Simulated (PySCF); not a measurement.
`InChI=1S/C5H8O/c6-4-5-2-1-3-5/h4-5H,1-3H2`

Geometry:
```
atom   x (Å)   y (Å)   z (Å)
  O1  -2.883   0.258   0.557
  C2  -1.687   0.255   0.666
  C3  -0.713   0.029  -0.448
  C4   0.368  -1.037  -0.112
  C5   1.440   0.065  -0.009
  C6   0.412   1.100  -0.507
  H7  -1.202   0.431   1.668
  H8  -1.279  -0.132  -1.377
  H9   0.185  -1.621   0.804
 H10   0.526  -1.747  -0.936
 H11   2.328  -0.070  -0.642
 H12   1.786   0.248   1.019
 H13   0.593   1.461  -1.529
 H14   0.259   1.979   0.137
```

The calculation used quadratic response CAM-B3LYP/def2-TZVPD first hyperpolarisability, Taylor convention, gas phase (PySCF 2.14.0). Geometry: PBE0-D3(BJ)/def2-SVP.

Task: Give the tensor of the second harmonic β(−2ω;ω,ω) at 1907 nm in the axes of these coordinates.

Result: In au, Taylor convention; rows are the first index (the induced dipole):
|  | xx | yy | zz | xy | xz | yz |
| --- | --- | --- | --- | --- | --- | --- |
| x | -36.5 | -19.5 | -12.0 | -6.0 | -31.6 | +2.0 |
| y | -5.9 | -1.2 | -3.8 | -19.2 | +2.0 | -4.7 |
| z | -31.5 | -4.7 | -29.8 | +2.0 | -12.0 | -3.8 |

Norm of βᵢ = ⅓ Σⱼ (βᵢⱼⱼ + βⱼᵢⱼ + βⱼⱼᵢ): 95.3 au, hyper-Rayleigh value 36.9 au.

The PySCF run behind this (14 atoms in its input) needed 51 s of wall time on one thread of Arm Neoverse V2, with a peak memory of 1.1 GiB. The host was shared, so the time is rough.
